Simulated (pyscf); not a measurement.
Thermochemistry of product channels of HGa=AsH (SMILES [GaH]=[AsH]) + SiH₄ (SMILES [SiH4]) on the singlet surface, in kJ/mol, from ωB97M-D3(BJ)/def2-TZVP energies (ideal gas, 1 atm, RRHO with modes under 100 cm⁻¹ raised to 100, one conformer, R ln 2 for chiral ones without a mode under 150 cm⁻¹). Structures and frequencies: ωB97X-D3(BJ)/def2-SVP in PySCF.

```
products                                                                 ΔE  ΔH(298 K)  ΔG(600 K)  ΔG(900 K)
-------------------------------------------------------------------  ------  ---------  ---------  ---------
H₃Si–Ga=AsH (SMILES [SiH3][Ga]=[AsH]) + H₂ (SMILES [H][H])             -0.6       -2.7       +0.2       -2.1
H₃Si–AsH–GaH₂ (SMILES [SiH3][AsH][GaH2])                             -124.5     -118.9      -35.9       +2.7
H₃Si–GaH–AsH₂ (SMILES [SiH3][GaH][AsH2])                             -105.0      -99.0      -26.5       +6.5
H₃Si–As=GaH (SMILES [SiH3][As]=[GaH]) + H₂ (SMILES [H][H])            -34.6      -36.3      -25.0      -22.6
H₃Si–AsH–Ga (SMILES [SiH3][AsH][Ga]) [singlet] + H₂ (SMILES [H][H])       …      -74.6      -66.8      -66.1
```

Problem. Fill in the missing entries.

Solution. 
- H₃Si–AsH–Ga (SMILES [SiH3][AsH][Ga]) [singlet] + H₂ (SMILES [H][H]), ΔE: -74.3

The channel to H₃Si–AsH–GaH₂ turns unfavourable between 298 and 1200 K (ΔG from -77.1 kJ/mol to +39.7 kJ/mol). The channel to H₃Si–GaH–AsH₂ turns unfavourable between 298 and 1200 K (ΔG from -62.2 kJ/mol to +37.9 kJ/mol).

These are energies of the channels, which say nothing of barriers. HGa=AsH lies 51.3 kJ/mol over its isomer Ga–AsH₂ [singlet] (electronic energy, ωB97M-D3(BJ)/def2-TZVP). Elements up to Kr have no core potential and no relativistic terms here.
